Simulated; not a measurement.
## One elementary step

Start structure (C3H4OS, closed shell), relaxed at PBE0-D4/def2-TZVP:

H1  (-1.305, -2.113, 1.052)
O2  (-1.406, -1.206, 0.726)
C3  (-0.196, -0.796, 0.340)
C4  (-0.258, 0.574, -0.169)
C5  (0.799, 1.237, -0.623)
S6  (1.126, -1.748, 0.449)
H7  (-1.244, 1.028, -0.154)
H8  (1.779, 0.771, -0.632)
H9  (0.706, 2.252, -0.990)
(Å)

The step: C₃H₄OS (C=CC(O)=S) → C₃H₄OS (C=CC(=O)S); bonds formed: H1–S6; bonds broken: H1–O2. Program: an electronic-structure code. Basis: def2-TZVPP and def2-QZVPP. Cores are frozen in the correlated methods. Extrapolation: Hartree–Fock as exp(−7.88 √X), correlation as X^−2.97. Energies below are by CCSD(T) at an estimated basis limit (MP2 extrapolated from triple and quadruple zeta, plus CCSD(T) − MP2 in triple zeta).

Question: What are the electronic barrier and the energy of the step, from the start structure to the end structure? (An estimate is asked for; the value comes from the calculation.)

Answer: Computed: Barrier 29.33 kcal/mol; step energy -0.57 kcal/mol (downhill); reverse barrier, their difference, 29.90 kcal/mol. Barrier and step energy count from the start structure, the reverse barrier from the end structure.

The saddle point: One imaginary mode of 1708i cm⁻¹.
```json
{"pair": "H1–S6", "start (Å)": "2.53", "saddle (Å)": "1.63", "end (Å)": "1.34"}
{"pair": "H1–O2", "start (Å)": "0.97", "saddle (Å)": "1.35", "end (Å)": "2.51"}
```

Zero-point energy (harmonic, PBE0-D4): ZPE is 41.03 kcal/mol at the start and 37.26 kcal/mol at the saddle, so the barrier goes from 29.33 to 25.55 kcal/mol.

First-order rate constant out of the start structure at 898 K by transition-state theory, with harmonic vibrational free energies alone and no tunnelling: ΔA‡ = 26.13 kcal/mol, so k = (kB T/h) exp(−ΔA‡/kB T) ≈ 10^7 s⁻¹ (an order of magnitude at best: rotation, the number of equivalent paths and anharmonicity are left out).

The T1 diagnostic stays at or below 0.021. The restricted Hartree–Fock reference is unstable towards an unrestricted one at one or more of these structures.

For scale, one of the runs: CCSD(T)/def2-TZVPP, 222 basis functions, launched by `dft run in.yaml --threads 4 --pin off --events-out ev --progress --plain --max-ram 9574MiB`. Time: 86 s of wall clock on 4 CPU threads of an Arm Neoverse V1; the host was shared. Peak host memory: 3.6 GiB.
